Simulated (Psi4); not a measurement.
**AlNH6 (SMILES [NH3+][AlH3-]) at M06-2X/aug-pcseg-0 (sweep point 1)**

Aim: the energy change on altering one bond length of AlNH6 at M06-2X/aug-pcseg-0 (sweep point 1), from 2 runs. Input form: a Python script.

The results are computed with Psi4 1.11.

**1. The structure to begin with**

AlNH6 has 8 atoms, charge 0, and is taken as a singlet. As SMILES, `[NH3+][AlH3-]`. Geometry: relaxed at PBE0-D4/def2-TZVP.

Bond lengths: N1–Al2 2.061 Å, N1–H3 1.015 Å, N1–H4 1.015 Å, N1–H5 1.015 Å, Al2–H6 1.603 Å, Al2–H7 1.603 Å, Al2–H8 1.603 Å. Some angles: N1–Al2–H6 99.3°, N1–Al2–H7 99.3°, N1–Al2–H8 99.3°, Al2–N1–H3 111.0°, Al2–N1–H4 111.0°, Al2–N1–H5 111.0°, H6–Al2–H7 117.5°, H6–Al2–H8 117.5°, H7–Al2–H8 117.5°, H3–N1–H4 107.9°.

**2. The energy at M06-2X/aug-pcseg-0 (sweep point 1)**

File run.py:

```python
import psi4

psi4.set_memory(1600000000)
psi4.set_num_threads(1)
psi4.set_output_file('alh6n.out', False)

mol = psi4.geometry("""
0 1
N     -0.285300    -0.098100    -0.947700
Al     0.332200     0.091100     1.009300
H      0.208600     0.552800    -1.549700
H     -1.278900     0.088700    -1.035500
H     -0.112600    -1.036000    -1.294800
H     -0.061100     1.625500     1.256600
H      1.886900    -0.253000     0.823700
H     -0.597500    -1.028100     1.682600
symmetry c1
""")

psi4.set_options({
    'puream': True,
    'scf_type': 'pk',
    'dft_radial_points': 99,
    'dft_spherical_points': 590,
})

E, wfn = psi4.energy("m06-2x/aug-pcseg-0", molecule=mol, return_wfn=True)
print('E =', round(E, 9))
```

Command:

```
$ python run.py
```

alh6n.out:

```text
[...]
  Running in c1 symmetry.
[...]
  Nuclear repulsion =   62.106506519526519
[...]
  Multiplicity = 1
[...]
  Nalpha       = 13
  Nbeta        = 13
[...]
    Number of basis functions: 48
[...]
   @RKS iter   1:  -300.13964744352683   -4.31412e-01   1.23562e-02 ADIIS/DIIS
[...]
   @RKS iter   7:  -300.29085440688959   -1.69954e-08   2.50824e-07 DIIS
[...]
    Orbital Energies [Eh]
    ---------------------
    Doubly Occupied:
       1A    -56.785518     2A    -14.844953     3A     -4.272720
       4A     -2.850071     5A     -2.848336     6A     -2.848336
       7A     -1.065899     8A     -0.636795     9A     -0.636765
      10A     -0.531524    11A     -0.402886    12A     -0.316957
      13A     -0.316943
[...]
  @RKS Final Energy:  -300.29085440688959
   => Energetics <=
    Nuclear Repulsion Energy =             62.1065065195265191
    One-Electron Energy =                -537.3112116820525443
    Two-Electron Energy =                 188.1186147227102481
    DFT Exchange-Correlation Energy =     -13.2047639670738057
    Empirical Dispersion Energy =           0.0000000000000000
    VV10 Nonlocal Energy =                  0.0000000000000000
    Total Energy =                       -300.2908544068895367
[...]
 Multipole Moments:
 ------------------------------------------------------------------------------------
     Multipole            Electronic (a.u.)      Nuclear  (a.u.)        Total (a.u.)
 ------------------------------------------------------------------------------------
 L = 1.  Multiply by 2.5417464519 to convert [e a0] to [Debye]
 Dipole X            :          0.0818134           -0.7651699           -0.6833566
 Dipole Y            :          0.0248588           -0.2343622           -0.2095035
 Dipole Z            :          0.2584097           -2.4248932           -2.1664835
 Magnitude           :                                                    2.2813414
[...]
```

The script printed:

```text
E = -300.290854407
```

It took 12 s on 1 thread of Intel Xeon 6975P-C (Granite Rapids), shared host; peak memory 0.95 GiB.

**3. The distorted shape at the same level**

File job.py:

```python
import psi4

psi4.set_memory(1600000000)
psi4.set_num_threads(1)
psi4.set_output_file('run.log', False)

molecule = psi4.geometry("""
0 1
N      0.029329    -1.325576    -1.145533
Al     0.646829    -1.136376     0.811467
H      0.523229    -0.674676    -1.747533
H     -0.964271    -1.138776    -1.233333
H      0.202029    -2.263476    -1.492633
H     -0.061100     1.625500     1.256600
H      2.201529    -1.480476     0.625867
H     -0.282871    -2.255576     1.484767
symmetry c1
""")

psi4.set_options({
    'basis': 'aug-pcseg-0',
    'reference': 'rks',
    'puream': True,
    'scf_type': 'pk',
    'dft_radial_points': 99,
    'dft_spherical_points': 590,
})

e_tot = psi4.energy('m06-2x', molecule=molecule)
print(f'm06-2x energy: {e_tot:.10f} Eh')
for k, v in sorted(psi4.core.scalar_variables().items()):
    print(f'{k:45s} {v:18.10f}')
```

Command:

```
$ python job.py
```

run.log:

```text
[...]
  Running in c1 symmetry.
[...]
  Nuclear repulsion =   59.631669191390209
[...]
  Multiplicity = 1
[...]
  Nalpha       = 13
  Nbeta        = 13
[...]
    Number of basis functions: 48
[...]
   @RKS iter   1:  -300.04978864356713   -4.72885e-01   1.21871e-02 ADIIS/DIIS
[...]
   @RKS iter   7:  -300.19403365891316   -2.09458e-07   9.89745e-07 DIIS
[...]
    Orbital Energies [Eh]
    ---------------------
    Doubly Occupied:
       1A    -56.858762     2A    -14.866115     3A     -4.336715
       4A     -2.913850     5A     -2.912925     6A     -2.912173
       7A     -1.085720     8A     -0.656289     9A     -0.655823
      10A     -0.553002    11A     -0.418567    12A     -0.348567
      13A     -0.237078
[...]
  @RKS Final Energy:  -300.19403365891316
   => Energetics <=
    Nuclear Repulsion Energy =             59.6316691913902091
    One-Electron Energy =                -531.4274360384869169
    Two-Electron Energy =                 184.7395523278527492
    DFT Exchange-Correlation Energy =     -13.1378191396691211
    Empirical Dispersion Energy =           0.0000000000000000
    VV10 Nonlocal Energy =                  0.0000000000000000
    Total Energy =                       -300.1940336589131562
[...]
 Multipole Moments:
 ------------------------------------------------------------------------------------
     Multipole            Electronic (a.u.)      Nuclear  (a.u.)        Total (a.u.)
 ------------------------------------------------------------------------------------
 L = 1.  Multiply by 2.5417464519 to convert [e a0] to [Debye]
 Dipole X            :          0.6705501           -1.0284743           -0.3579243
 Dipole Y            :         -2.3164681            0.7928788           -1.5235893
 Dipole Z            :         -0.1518869           -2.2593322           -2.4112191
 Magnitude           :                                                    2.8746150
[...]
```

Standard output:

```text
m06-2x energy: -300.1940336589 Eh
CURRENT ENERGY                                   -300.1940336589
CURRENT REFERENCE ENERGY                         -300.1940336589
DD SOLVATION ENERGY                                 0.0000000000
DFT FUNCTIONAL TOTAL ENERGY                      -300.1940336589
DFT TOTAL ENERGY                                 -300.1940336589
DFT VV10 ENERGY                                     0.0000000000
DFT XC ENERGY                                     -13.1378191397
GRID ELECTRONS ALPHA                               12.9999998805
GRID ELECTRONS BETA                                12.9999998805
GRID ELECTRONS TOTAL                               25.9999997611
NUCLEAR REPULSION ENERGY                           59.6316691914
ONE-ELECTRON ENERGY                              -531.4274360385
PCM POLARIZATION ENERGY                             0.0000000000
PE ENERGY                                           0.0000000000
SCF ITERATION ENERGY                             -300.1940336589
SCF ITERATIONS                                      7.0000000000
SCF TOTAL ENERGY                                 -300.1940336589
TWO-ELECTRON ENERGY                               184.7395523279
XC GRID RADIAL POINTS                              99.0000000000
XC GRID SPHERICAL POINTS                          590.0000000000
XC GRID TOTAL POINTS                           449501.0000000000
```

Run time: 12 s. Hardware: 1 thread of Intel Xeon 6975P-C (Granite Rapids), shared host; peak memory 0.95 GiB.

**4. Outcome**

Level: M06-2X/aug-pcseg-0 (sweep point 1).

| quantity | value |
| --- | --- |
| first shape: total energy | -300.29085 Eh |
| first shape: dipole moment | 5.80 D |
| first shape: HOMO energy | -8.62 eV |
| first shape: LUMO energy | -0.85 eV |
| first shape: HOMO–LUMO gap | 7.77 eV |
| distorted shape: total energy | -300.19403 Eh |
| distorted shape: dipole moment | 7.31 D |
| distorted shape: HOMO energy | -6.45 eV |
| distorted shape: LUMO energy | -1.09 eV |
| distorted shape: HOMO–LUMO gap | 5.36 eV |
| energy change with the Al2–H6 bond stretched from 1.603 to 2.886 Å | 2.635 eV |

What this shows: With the Al2–H6 bond stretched from 1.603 to 2.886 Å the energy rises by 2.63 eV (254 kJ/mol). The first shape isn't relaxed at this level, so the change isn't measured from a minimum.
